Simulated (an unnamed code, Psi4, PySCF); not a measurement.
Molecule: NH4, charge 0, multiplicity 2, here a loose complex of ammonia and a hydrogen atom, not the ammonium radical with four N-H bonds. SMILES: N.[H]
Geometry from a B3LYP-D3(BJ)/def2-TZVP (unnamed code) optimisation:
```
N
H 1 1.0127
H 1 1.0127 2 108.29
H 1 1.0127 2 108.29 3 -117.21
H 3 2.3974 1 87.35 2 -58.60
```
Charge 0, spin multiplicity 2.

Wanted: enthalpy of formation at 298 K, in kcal/mol. Set-up: UHF or UKS for open shells; dispersion terms only where a functional's name holds one; 6-31G* and kin with 6d, 5d where marked; spin-orbit terms left out; frozen cores in correlated levels; non-relativistic. CBS(X,Y): correlation extrapolated as X^-3; Hartree-Fock from the larger set. First-principles rows: single points at B3LYP-D3(BJ) geometries (unnamed code), with unscaled harmonic terms from B3LYP/6-31G* (unnamed code) at its own minima, enthalpies of formation by atomisation with measured atoms.

| species | coefficient | E at wB97X-D/6-31G* (Psi4), Eh | E at M06-2X/def2-TZVPD (PySCF), Eh | H(298 K) - E, kcal/mol |
|---|---|---|---|---|
| N.[H] (NH4) | +1 | -57.02815 | -57.04724 | 26.10 |
| H atom | -4 | -0.50061 | -0.49815 | - |
| N atom | -1 | -54.56801 | -54.58717 | - |

The atoms take no thermal term, since their enthalpies of formation at 0 K are used: the result is the sum of coefficient times E, plus the molecule's thermal term, plus number times (enthalpy of formation minus H(298) - H(0)) over the atoms. Measured values of the atoms (G2/97 table in ASE), kcal/mol:

```tsv
atom	number	enthalpy of formation of the gas at 0 K	H(298) - H(0) of the element's standard state
H	4	51.63	1.01
N	1	112.53	1.04
```

Coupled cluster (unnamed code) is a level with limits of its own, used here on species with T1 under 0.025 (0.045 for open shells) and stable references: CCSD(T)/CBS(def2-TZVPPD,def2-QZVPPD). Value to compare with, CCSD(T)/CBS(def2-TZVPPD,def2-QZVPPD) (unnamed code): 43.1 kcal/mol. 1 Eh = 627.5095 kcal/mol.

Problem. Compute it at each level from the table, and compare with CCSD(T)/CBS(def2-TZVPPD,def2-QZVPPD) (unnamed code).

Solution. 
- wB97X-D/6-31G*: the sum of coefficient times E is -0.45770 Eh, or -287.21 kcal/mol; the thermal terms add 26.10; the atoms' measured terms add 313.97. Result: 52.9 kcal/mol. Its difference against CCSD(T)/CBS(def2-TZVPPD,def2-QZVPPD) (unnamed code) is 9.8 kcal/mol.
- M06-2X/def2-TZVPD: the sum of coefficient times E is -0.46747 Eh, or -293.34 kcal/mol; the thermal terms add 26.10; the atoms' measured terms add 313.97. Result: 46.7 kcal/mol. Its difference against CCSD(T)/CBS(def2-TZVPPD,def2-QZVPPD) (unnamed code) is 3.6 kcal/mol.
